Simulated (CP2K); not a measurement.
# C3H8S (ethyl methyl sulfide): AM1

What is the vertical electron affinity of C3H8S (ethyl methyl sulfide) at AM1? 

The results are computed with CP2K 2026.2.

3 further runs of the same task are left out: 2 that didn't finish, 1 set aside as unsound or not needed.

### Step 1. The molecule

The species is C3H8S (12 atoms), meant as a singlet with charge 0. As SMILES, `CCSC`. The shape is that of a GFN2-xTB optimisation. This is one conformer, not always the lowest.

Bond lengths: C1–C2 1.518 Å, C2–S3 1.826 Å, S3–C4 1.816 Å, C1–H5 1.088 Å, C1–H6 1.089 Å, C1–H7 1.087 Å, C2–H8 1.091 Å, C2–H9 1.089 Å, C4–H10 1.087 Å, C4–H11 1.086 Å, C4–H12 1.085 Å. Some angles: C1–C2–S3 113.0°, C2–S3–C4 100.3°, C1–C2–H8 111.6°, C1–C2–H9 110.8°, S3–C2–H8 107.5°, S3–C2–H9 104.5°, C2–C1–H5 111.0°, C2–C1–H6 109.8°, C2–C1–H7 110.2°, S3–C4–H10 109.4°.

### Step 2. Energy and gradient at AM1

File molecule.inp:

```
&GLOBAL
  PROJECT molecule
  RUN_TYPE ENERGY_FORCE
  PRINT_LEVEL MEDIUM
&END GLOBAL

&FORCE_EVAL
  METHOD QUICKSTEP
  &DFT
    ! Quickstep
    &QS
      METHOD AM1
      EPS_DEFAULT 1.0E-10
      &SE
        &COULOMB
          CUTOFF [angstrom] 50
          RC_RANGE [angstrom] 0
        &END COULOMB
        &EXCHANGE
          CUTOFF [angstrom] 50
          RC_RANGE [angstrom] 0
        &END EXCHANGE
      &END SE
    &END QS
    ! isolated system
    &POISSON
      PERIODIC NONE
      POISSON_SOLVER ANALYTIC
    &END POISSON
    &SCF
      SCF_GUESS ATOMIC
      EPS_SCF 1.0E-06
      MAX_SCF 80
      ADDED_MOS 8
      &DIAGONALIZATION
        ALGORITHM STANDARD
      &END DIAGONALIZATION
      &MIXING
        METHOD DIRECT_P_MIXING
        ALPHA 0.4
      &END MIXING
    &END SCF
    &PRINT
      &MOMENTS
        PERIODIC F
        REFERENCE COM
        MAX_MOMENT 1
      &END MOMENTS
      &MO ON
        ENERGIES T
        OCCUPATION_NUMBERS T
        NDIGITS 6
        &EACH
          QS_SCF 0
        &END EACH
        ADD_LAST NUMERIC
      &END MO
      &HIRSHFELD OFF
      &END HIRSHFELD
    &END PRINT
  &END DFT
  ! atoms, cell and kinds
  &SUBSYS
    &CELL
      ABC 19.6 20 19.7
      PERIODIC NONE
    &END CELL
    &COORD
      C     -0.720040     1.346080     0.196630
      C     -0.451510     0.091120     1.006880
      S      1.215820    -0.597160     0.724910
      C      1.013320    -1.256840    -0.954370
      H     -0.721380     1.129510    -0.869120
      H     -1.692260     1.756980     0.463220
      H      0.042710     2.094130     0.399160
      H     -1.173270    -0.694880     0.782160
      H     -0.480380     0.306700     2.074280
      H      0.159610    -1.928650    -0.977770
      H      0.885300    -0.444060    -1.662850
      H      1.922070    -1.802920    -1.183130
    &END COORD
    &TOPOLOGY
      &CENTER_COORDINATES
      &END CENTER_COORDINATES
    &END TOPOLOGY
  &END SUBSYS
  &PRINT
    &FORCES ON
    &END FORCES
  &END PRINT
&END FORCE_EVAL
```

Run with:

```bash
$ OMP_NUM_THREADS=1 cp2k.psmp -i molecule.inp -o molecule.out
```

Output:

```text
CP2K| version string:                                       CP2K version 2026.2
[...]
 GLOBAL| Method name                                                        CP2K
[...]
 GLOBAL| Run type                                                   ENERGY_FORCE
[...]
                             - Atoms:                                         12
[...]
                             - Spherical basis functions:                     24
[...]
 Number of electrons:                                                         26
[...]
     1 P_Mix/Diag. 0.40E+00    0.0     0.82640457       -18.5027636791 -1.85E+01
[...]
    15 DIIS/Diag.  0.16E-06    0.0     0.00000043       -25.3217627540 -1.16E-11
  *** SCF run converged in    15 steps ***
  Core-core repulsion energy [eV]:                           1695.85381516185294
  Core Hamiltonian energy [eV]:                             -1058.04399500949989
  Two-electron integral energy [eV]:                        -2653.70005275131234
  Electronic energy [eV]:                                   -2384.89402138515561
  Total energy [eV]:                                         -689.04020622330302
  Atomic reference energy [eV]:                               688.53669189295795
  Heat of formation [kcal/mol]:                               -11.61131721893263
[...]
 SE_DIPOLE| Moment [Debye]          1.51739297      -0.13563802       1.10736697
 SE_DIPOLE| Derivative [a.u.]       0.00000000       0.00000000       0.00000000
 ENERGY| Total FORCE_EVAL ( QS ) energy [hartree]            -25.321762753984103
 FORCES| Atomic forces [hartree/bohr]
 FORCES|   Atom     x               y               z               |f|
 FORCES|      1  5.59237572E-03 -2.56324345E-02  1.63785589E-02   3.09282001E-02
 FORCES|      2  2.43405032E-02  8.57040688E-03 -2.00293484E-02   3.26662941E-02
 FORCES|      3 -1.80082394E-02  7.19002534E-04 -1.58494742E-02   2.40004059E-02
 FORCES|      4  3.07762472E-03  1.22539369E-02  3.20612127E-02   3.44608779E-02
 FORCES|      5  5.27634152E-04 -5.54105836E-03 -2.08180531E-02   2.15493170E-02
 FORCES|      6 -1.92730834E-02  7.48345146E-03  5.92721204E-03   2.15078040E-02
 FORCES|      7  1.54009489E-02  1.47616085E-02  4.26742932E-03   2.17555801E-02
 FORCES|      8 -1.18741751E-02 -1.04459597E-02 -4.57710192E-03   1.64640205E-02
 FORCES|      9  4.87375223E-04  4.14259085E-03  1.77726358E-02   1.82555520E-02
 FORCES|     10 -1.39835829E-02 -1.00558425E-02 -1.17107990E-03   1.72636030E-02
 FORCES|     11 -3.21661953E-03  1.33169814E-02 -1.12319837E-02   1.77157019E-02
 FORCES|     12  1.69292384E-02 -9.57268349E-03 -2.73000746E-03   1.96389491E-02
 FORCES| Sum     8.32667268E-16  1.80411242E-16  2.74086309E-16
[...]
```

Run time: 1.1 s. Hardware: 1 thread of AMD EPYC 7R43 (Zen 3), shared host; peak memory 0.18 GiB.

### Step 3. The doublet anion, same level

File molecule.inp:

```
&GLOBAL
 PROJECT molecule
 RUN_TYPE ENERGY_FORCE
 PRINT_LEVEL MEDIUM
&END GLOBAL

&FORCE_EVAL
 METHOD QS
 &DFT
  CHARGE -1
  MULTIPLICITY 2
  UKS T
  &QS
   METHOD AM1
   EPS_DEFAULT 1.0E-10
   &SE
    &COULOMB
     CUTOFF [angstrom] 50
     RC_RANGE [angstrom] 0
    &END COULOMB
    &EXCHANGE
     CUTOFF [angstrom] 50
     RC_RANGE [angstrom] 0
    &END EXCHANGE
   &END SE
  &END QS
  ! no periodic images
  &POISSON
   PERIODIC NONE
   POISSON_SOLVER ANALYTIC
  &END POISSON
  &SCF
   SCF_GUESS ATOMIC
   EPS_SCF 1.0E-06
   MAX_SCF 150
   ADDED_MOS 2
   &DIAGONALIZATION
    ALGORITHM STANDARD
   &END DIAGONALIZATION
   &MIXING
    METHOD DIRECT_P_MIXING
    ALPHA 0.4
   &END MIXING
  &END SCF
  &PRINT
   &MOMENTS
    PERIODIC F
    REFERENCE COM
    MAX_MOMENT 1
   &END MOMENTS
   &MO ON
    ENERGIES T
    OCCUPATION_NUMBERS T
    NDIGITS 6
    &EACH
     QS_SCF 0
    &END EACH
    ADD_LAST NUMERIC
   &END MO
   &HIRSHFELD OFF
   &END HIRSHFELD
  &END PRINT
 &END DFT
 ! structure
 &SUBSYS
  &CELL
   ABC 19.6 20 19.7
   PERIODIC NONE
  &END CELL
  &COORD
   C     -0.720040     1.346080     0.196630
   C     -0.451510     0.091120     1.006880
   S      1.215820    -0.597160     0.724910
   C      1.013320    -1.256840    -0.954370
   H     -0.721380     1.129510    -0.869120
   H     -1.692260     1.756980     0.463220
   H      0.042710     2.094130     0.399160
   H     -1.173270    -0.694880     0.782160
   H     -0.480380     0.306700     2.074280
   H      0.159610    -1.928650    -0.977770
   H      0.885300    -0.444060    -1.662850
   H      1.922070    -1.802920    -1.183130
  &END COORD
  &TOPOLOGY
   &CENTER_COORDINATES
   &END CENTER_COORDINATES
  &END TOPOLOGY
 &END SUBSYS
 ! extra output
 &PRINT
  &FORCES ON
  &END FORCES
 &END PRINT
&END FORCE_EVAL
```

Run with:

```bash
$ OMP_NUM_THREADS=1 cp2k.psmp -i molecule.inp > molecule.out 2>&1
```

Output:

```text
CP2K| version string:                                       CP2K version 2026.2
[...]
 GLOBAL| Method name                                                        CP2K
[...]
 GLOBAL| Run type                                                   ENERGY_FORCE
[...]
                             - Atoms:                                         12
[...]
                             - Spherical basis functions:                     24
[...]
 Number of electrons:                                                         14
[...]
     1 P_Mix/Diag. 0.40E+00    0.0     0.41673380       -18.6764092849 -1.87E+01
[...]
    29 DIIS/Diag.  0.11E-06    0.0     0.00000080       -25.3065988530 -2.73E-12
  *** SCF run converged in    29 steps ***
  Core-core repulsion energy [eV]:                           1695.85381516185294
  Core Hamiltonian energy [eV]:                             -1082.99958223604017
  Two-electron integral energy [eV]:                        -2602.96361683858640
  Electronic energy [eV]:                                   -2384.48139065533360
  Total energy [eV]:                                         -688.62757549348055
  Atomic reference energy [eV]:                               688.53669189295795
  Heat of formation [kcal/mol]:                                -2.09582578304075
[...]
 SE_DIPOLE| Moment [Debye]          1.53161465      -0.89259734       1.47179006
 SE_DIPOLE| Derivative [a.u.]       0.00000000       0.00000000       0.00000000
 ENERGY| Total FORCE_EVAL ( QS ) energy [hartree]            -25.306598853023644
 FORCES| Atomic forces [hartree/bohr]
 FORCES|   Atom     x               y               z               |f|
 FORCES|      1  7.40174368E-03 -3.18002251E-02  2.01680309E-02   3.83769410E-02
 FORCES|      2  9.10634338E-03  2.28104421E-02 -2.16620013E-03   2.46563214E-02
 FORCES|      3 -1.99447855E-02 -4.58508679E-03 -3.01254381E-02   3.64192190E-02
 FORCES|      4  2.04800134E-02  3.78896299E-03  2.84606638E-02   3.52675002E-02
 FORCES|      5  7.81262714E-04 -5.54480704E-03 -2.01453168E-02   2.09090661E-02
 FORCES|      6 -2.14792404E-02  1.06835679E-02  4.72113532E-03   2.44496525E-02
 FORCES|      7  1.47633317E-02  1.42715216E-02  3.96189953E-03   2.09124111E-02
 FORCES|      8 -7.03776726E-03 -9.33547773E-03 -6.00362337E-03   1.31424810E-02
 FORCES|      9 -2.34909553E-03  5.17020179E-03  1.59928414E-02   1.69711582E-02
 FORCES|     10 -1.32412588E-02 -7.43561885E-03  1.28460100E-03   1.52403924E-02
 FORCES|     11 -3.71201563E-03  1.30755814E-02 -8.38926474E-03   1.59727785E-02
 FORCES|     12  1.52314683E-02 -1.10990623E-02 -7.75932868E-03   2.03812166E-02
 FORCES| Sum     5.82867088E-16  7.35522754E-16 -6.03683770E-16
[...]
```

It took 1.2 s on 1 thread of AMD EPYC 7R43 (Zen 3), shared host; peak memory 0.18 GiB.

### Step 4. What came out

Level: AM1.

```
                                                quantity           value
                             singlet C3H8S: total energy    -25.32176 Eh
                            singlet C3H8S: dipole moment          1.88 D
                              singlet C3H8S: HOMO energy        -8.61 eV
                              singlet C3H8S: LUMO energy         0.85 eV
                            singlet C3H8S: HOMO–LUMO gap         9.46 eV
singlet C3H8S: heat of formation at this unrelaxed shape  -11.6 kcal/mol
                 singlet C3H8S: largest force on an atom      1.772 eV/Å
                             doublet anion: total energy    -25.30660 Eh
       doublet anion: HOMO energy (highest over α and β)        -0.03 eV
        doublet anion: LUMO energy (lowest over α and β)         7.42 eV
doublet anion: heat of formation at this unrelaxed shape   -2.1 kcal/mol
                 doublet anion: largest force on an atom      1.973 eV/Å
       vertical electron affinity (to the doublet anion)       -0.413 eV
```

**Reading.** The anion lies 0.41 eV (39.8 kJ/mol) above the neutral: the electron isn't bound at this level. The largest force (singlet C3H8S) is 1.77 eV/Å: the shape isn't a stationary point for this species at this level.
